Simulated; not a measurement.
Reaction: C3H6 (prop-1-ene, SMILES C=CC) → C3H5 (SMILES C[C]=C, doublet) + H (doublet) (the C-H bond breaks)
Each species at its own B3LYP-D3(BJ)/def2-TZVP minimum.

Quantity: bond dissociation energy (0 K, harmonic B3LYP-D3(BJ) zero-point energies), in kJ/mol. UHF or UKS for unpaired electrons; spin-orbit terms are left out. CBS(X,Y): correlation extrapolated as X^-3, Hartree-Fock from the larger set. A bracket is a step between two methods taken in the basis named. The functionals are non-relativistic, so their misses hold any scalar relativity. 'core' is core correlation in cc-pwCVTZ, 'X2C' scalar relativity in cc-pVTZ-DK, both at CCSD(T). Where a partner has so few electrons that a lower coupled-cluster level is exact, that level stands in. The UHF reference of C3H5 (C=[C]C, doublet) is spin-contaminated (<S^2> up to 0.16 over the pure value in the sets run).

CCSD(T)/CBS(cc-pVTZ,cc-pVQZ) + [CCSDT(Q) - CCSD(T)]/cc-pVDZ + core + X2C gives 444.2 kJ/mol.

Q: What does PBE/def2-TZVPD give here, and how do the other levels compare?

A: PBE gives 418.5 kJ/mol, 25.7 kJ/mol below it. Differences of the others: r2SCAN/def2-TZVPD -29.2; B3LYP/def2-TZVPD -15.2; PBE0/def2-TZVPD -22.3; wB97M-V/def2-TZVPD -3.1; CCSD(T)/CBS(cc-pVTZ,cc-pVQZ) + core + X2C 1.5 kJ/mol. Nearer than PBE: B3LYP/def2-TZVPD, PBE0/def2-TZVPD, wB97M-V/def2-TZVPD, CCSD(T)/CBS(cc-pVTZ,cc-pVQZ) + core + X2C.
